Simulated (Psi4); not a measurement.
# BH2 (boron dihydride): UMP3/def2-TZVPPD

What is the vertical ionisation energy of BH2 (boron dihydride) at UMP3/def2-TZVPPD? 

The results are computed with Psi4 1.11.

1 further run of the same task is left out (set aside as unsound or not needed).

**1. The molecule**

BH2 has 3 atoms, charge 0, and is taken as a doublet. SMILES: `[BH2]`. The coordinates come from a PBE0-D4/def2-TZVP relaxation.

Bond lengths: B1–H2 1.191 Å, B1–H3 1.191 Å. Angles: H2–B1–H3 129.4°.

**2. The energy at UMP3/def2-TZVPPD**

File bh2_ase.py:

```python
import numpy as np
from ase.calculators.psi4 import Psi4
from ase import Atoms

mol = Atoms(['B', 'H', 'H'], positions=[
    [0.265070, -0.167660, 0.129730],
    [0.292070, 1.014920, 0.270850],
    [-0.557150, -0.847260, -0.400590],
])
calc = Psi4(atoms=mol, method='mp3', basis='def2-TZVPPD', memory='2200MB', num_threads=1, charge=0, multiplicity=2, label='bh2', reference='uhf')
calc.psi4.set_options({'puream': True, 'e_convergence': 1e-09, 'd_convergence': 1e-08, 'scf_type': 'pk', 'num_frozen_docc': 1, 'maxiter': 100, 'mp_type': 'conv'})
mol.calc = calc

print(f'energy: {mol.get_potential_energy():.6f} eV')
```

Command:

```
$ python bh2_ase.py
```

bh2.dat:

```text
[...]
  Running in c1 symmetry.
[...]
  Nuclear repulsion =    4.687773207578664
[...]
  Multiplicity = 2
[...]
  Nalpha       = 4
  Nbeta        = 3
[...]
    Number of basis functions: 71
[...]
   @UHF iter   1:   -25.75076189683954   -6.99442e-01   1.27224e-03 ADIIS/DIIS
[...]
   @UHF iter  11:   -25.76082897771233   -1.52056e-12   3.59385e-09 DIIS
[...]
   @S^2 Observed:                7.538533545E-01
[...]
    Orbital Energies [Eh]
    ---------------------
    Alpha Occupied:
       1A     -7.643588     2A     -0.698758     3A     -0.525779
       4A     -0.347812
    Alpha Virtual:
       5A      0.042495     6A      0.051087     7A      0.136827
       8A      0.149463     9A      0.161740    10A      0.164556
      11A      0.170910    12A      0.181002    13A      0.184037
      14A      0.249894    15A      0.255740    16A      0.319152
      17A      0.339919    18A      0.357551    19A      0.374204
      20A      0.379176    21A      0.395110    22A      0.476719
      23A      0.490624    24A      0.607890    25A      0.636059
[...]
  @UHF Final Energy:   -25.76082897771233
   => Energetics <=
    Nuclear Repulsion Energy =              4.6877732075786636
    One-Electron Energy =                 -42.8960210280761984
    Two-Electron Energy =                  12.4474188427852059
    Total Energy =                        -25.7608289777123289
  UHF NO Occupations:
  HONO-2 :    2  A 1.9996306
  HONO-1 :    3  A 1.9984422
[...]
 Multipole Moments:
 ------------------------------------------------------------------------------------
     Multipole            Electronic (a.u.)      Nuclear  (a.u.)        Total (a.u.)
 ------------------------------------------------------------------------------------
 L = 1.  Multiply by 2.5417464519 to convert [e a0] to [Debye]
 Dipole X            :          0.5446321           -0.6888067           -0.1441746
 Dipole Y            :         -0.3444820            0.4356731            0.0911911
 Dipole Z            :          0.2665575           -0.3371187           -0.0705612
 Magnitude           :                                                    0.1846104
[...]
	SCS-MP2 Total Energy (a.u.)        :   -25.85159924829885
	SOS-MP2 Total Energy (a.u.)        :   -25.85577933412872
[...]
	SOS-PI-MP2 Total Energy (a.u.)     :   -25.86308320769921
[...]
	MP2 Total Energy (a.u.)            :   -25.84323907663913
[...]
	SCS-MP3 Total Energy (a.u.)        :   -25.85528291465972
[...]
	MP3 Total Energy (a.u.)            :   -25.85797374208261
[...]
```

The script printed:

```text
energy: -703.631305 eV
```

Run time: 22 s. Hardware: 1 thread of Intel Xeon at 2.50GHz (Skylake/Cascade Lake), shared host; peak memory 0.53 GiB.

**3. The singlet cation at the same level**

File bh2.xyz:

```xyz
3
BH2
B      0.265070    -0.167660     0.129730
H      0.292070     1.014920     0.270850
H     -0.557150    -0.847260    -0.400590
```

File bh2.py:

```python
import psi4

psi4.set_memory('2200 MB')
psi4.set_num_threads(1)
psi4.core.set_output_file('output.dat', False)

with open('bh2.xyz') as f:
    atoms = ''.join(f.readlines()[2:])
geom = psi4.geometry('1 1\n' + atoms + 'symmetry c1\nno_reorient\nno_com')

psi4.set_options({
    'basis': 'def2-TZVPPD',
    'puream': True,
    'e_convergence': 1e-09,
    'd_convergence': 1e-08,
    'scf_type': 'pk',
    'num_frozen_docc': 1,
    'mp_type': 'conv',
})

result, w = psi4.energy('mp3', return_wfn=True)
print(f'total energy {result:.8f} hartree = {result * 27.211386:.5f} eV')
for k, v in sorted(psi4.core.scalar_variables().items()):
    print(f'{k:45s} {v:18.10f}')
```

Command:

```
$ python bh2.py
```

output.dat:

```text
[...]
  Running in c1 symmetry.
[...]
  Nuclear repulsion =    4.687773207578664
[...]
  Multiplicity = 1
[...]
  Nalpha       = 3
  Nbeta        = 3
[...]
    Number of basis functions: 71
[...]
   @RHF iter   1:   -25.40216730385637   -3.50848e-01   2.81121e-03 DIIS/ADIIS
[...]
   @RHF iter   8:   -25.44466774898753   -5.72342e-12   2.01898e-09 DIIS
[...]
    Orbital Energies [Eh]
    ---------------------
    Doubly Occupied:
       1A     -8.066251     2A     -1.005979     3A     -0.862251
    Virtual:
       4A     -0.286541     5A     -0.241920     6A     -0.110094
       7A     -0.047395     8A     -0.042034     9A     -0.029238
      10A     -0.015474    11A     -0.013342    12A     -0.007949
      13A     -0.006425    14A      0.015661    15A      0.056449
      16A      0.103807    17A      0.129857    18A      0.158983
      19A      0.168818    20A      0.176783    21A      0.184231
      22A      0.243337    23A      0.267365    24A      0.355446
      25A      0.378020    26A      0.386617    27A      0.421372
[...]
  @RHF Final Energy:   -25.44466774898753
   => Energetics <=
    Nuclear Repulsion Energy =              4.6877732075786636
    One-Electron Energy =                 -40.3959210625432519
    Two-Electron Energy =                  10.2634801059770524
    Total Energy =                        -25.4446677489875341
[...]
 Multipole Moments:
 ------------------------------------------------------------------------------------
     Multipole            Electronic (a.u.)      Nuclear  (a.u.)        Total (a.u.)
 ------------------------------------------------------------------------------------
 L = 1.  Multiply by 2.5417464519 to convert [e a0] to [Debye]
 Dipole X            :         -1.4091055            2.0036199            0.5945144
 Dipole Y            :          0.8912888           -1.2673259           -0.3760372
 Dipole Z            :         -0.6896312            0.9805978            0.2909666
 Magnitude           :                                                    0.7612574
[...]
	SCS-MP2 Total Energy (a.u.)        :   -25.52608298254832
	SOS-MP2 Total Energy (a.u.)        :   -25.53163123289248
[...]
	SOS-PI-MP2 Total Energy (a.u.)     :   -25.53832073165441
[...]
	MP2 Total Energy (a.u.)            :   -25.51498648186001
[...]
	SCS-MP3 Total Energy (a.u.)        :   -25.52941722153998
[...]
	MP3 Total Energy (a.u.)            :   -25.52832343782663
[...]
```

Wall time 12 s (1 thread of Intel Xeon at 2.50GHz (Skylake/Cascade Lake), shared host); peak memory 0.52 GiB.

**4. Results**

At UMP3/def2-TZVPPD, 1 core orbital frozen:

| quantity | value |
| --- | --- |
| doublet BH2: total energy | -25.85797 Eh |
| doublet BH2: HOMO energy (Hartree–Fock orbitals) (highest over α and β) | -9.46 eV |
| doublet BH2: LUMO energy (Hartree–Fock orbitals) (lowest over α and β) | 1.16 eV |
| doublet BH2: correlation energy (1 core orbital frozen) | -97.1 mEh |
| doublet BH2: ⟨S²⟩ of the reference determinant | 0.754 |
| singlet cation: total energy | -25.52832 Eh |
| singlet cation: HOMO energy (Hartree–Fock orbitals) | -23.46 eV |
| singlet cation: LUMO energy (Hartree–Fock orbitals) | -7.80 eV |
| singlet cation: HOMO–LUMO gap (Hartree–Fock orbitals) | 15.67 eV |
| singlet cation: correlation energy (1 core orbital frozen) | -83.7 mEh |
| vertical ionisation energy (to the singlet cation) | 8.970 eV |

In words: The vertical ionisation energy comes to 8.97 eV (865 kJ/mol). 
